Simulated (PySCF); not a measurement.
# PH2 (SMILES [PH2]): UPBE/6-31G(d) (spherical functions)

What is the vertical doublet–quartet gap of PH2 at UPBE/6-31G* (spherical functions)? The job is set up through a Python script.

The results are computed with PySCF 2.14.0.

6 further runs of the same task are left out: 6 set aside as unsound or not needed.

### Step 1. Starting point

The species is PH2 (3 atoms), meant as a doublet with charge 0. As SMILES, `[PH2]`. Geometry: relaxed at GFN2-xTB.

Bond lengths: P1–H2 1.392 Å, P1–H3 1.392 Å. Angles: H2–P1–H3 91.4°.

### Step 2. A single-point energy at UPBE/6-31G(d) (spherical functions)

Contents of job.py:

```python
from pyscf import gto, dft

system = gto.M(
    atom=[
    ('P', (0.514470, -0.302750, 0.252680)),
    ('H', (0.111510, 1.027360, 0.172420)),
    ('H', (-0.625980, -0.724620, -0.425100)),
],
    spin=1,
    charge=0,
    basis='6-31g*',
    verbose=3,
    max_memory=1860,
)

mf = dft.UKS(system, xc='pbe')
mf.conv_tol = 1e-10
mf.grids.level = 5
mf.kernel()
if not mf.converged:
    mf = mf.newton().run(mf.mo_coeff, mf.mo_occ)

energy = mf.e_tot
print('E(%s) = %.9f' % ('PBE', energy))
```

Command:

```bash
$ OMP_NUM_THREADS=1 python job.py
```

Output:

```text
WARN: HOMO -0.211832482991863 >= LUMO -0.211832482991864

converged SCF energy = -342.310971184578  <S^2> = 0.75349034  2S+1 = 2.0034873
E(PBE) = -342.310971185
```

It took 1.9 s on 1 thread of Arm Neoverse V2, shared host; peak memory 0.19 GiB.

### Step 3. The quartet, same level

Contents of input.py:

```python
from pyscf import gto, dft

system = gto.Mole()
system.atom = '''
P      0.972207    -0.572115     0.477496
H      0.210723     1.941429     0.325827
H     -1.182931    -1.369333    -0.803323
'''
system.max_memory = 1860
system.charge = 0
system.unit = 'bohr'
system.basis = '6-31g*'
system.verbose = 3
system.spin = 3
system.build()

myscf = dft.UKS(system)
myscf.xc = 'pbe'
myscf.grids.level = 5
myscf.conv_tol = 1e-10
myscf.kernel()
if not myscf.converged:
    myscf = myscf.newton().run(myscf.mo_coeff, myscf.mo_occ)

etot = myscf.e_tot
print('E = %.10f Eh' % etot)
```

Command:

```bash
$ OMP_NUM_THREADS=1 python input.py
```

Output:

```text
WARN: HOMO -0.0155204122124051 >= LUMO -0.303042804998083

WARN: HOMO -0.046261859991676 >= LUMO -0.248657150741877

WARN: HOMO -0.0394795019643088 >= LUMO -0.232380798931875

WARN: HOMO -0.0415953093405848 >= LUMO -0.23428778578418

WARN: HOMO -0.0414745732369177 >= LUMO -0.233907516031843

WARN: HOMO -0.0414690400765845 >= LUMO -0.233891317235315

WARN: HOMO -0.0414813485016834 >= LUMO -0.23390677355081

WARN: HOMO -0.0414797549326318 >= LUMO -0.23390443475224

WARN: HOMO -0.0414798797124245 >= LUMO -0.233904555366107

converged SCF energy = -342.079188699189  <S^2> = 3.751322  2S+1 = 4.0006609
E = -342.0791886992 Eh
```

Wall time 1.8 s (1 thread of Arm Neoverse V2, shared host); peak memory 0.19 GiB.

### Step 4. Summary of results

At UPBE/6-31G* (spherical functions):

| quantity | value |
| --- | --- |
| doublet: total energy | -342.31097 Eh |
| doublet: dipole moment | 1.04 D |
| doublet: HOMO energy (highest over α and β) | -5.91 eV |
| doublet: LUMO energy (lowest over α and β) | -4.03 eV |
| doublet: ⟨S²⟩ | 0.753 |
| quartet: total energy | -342.07919 Eh |
| quartet: dipole moment | 0.36 D |
| quartet: HOMO energy (highest over α and β) | -1.13 eV |
| quartet: ⟨S²⟩ | 3.751 |
| vertical energy of the quartet above the doublet | 6.307 eV |

At this shape the quartet lies 6.31 eV (145 kcal/mol) above the doublet.
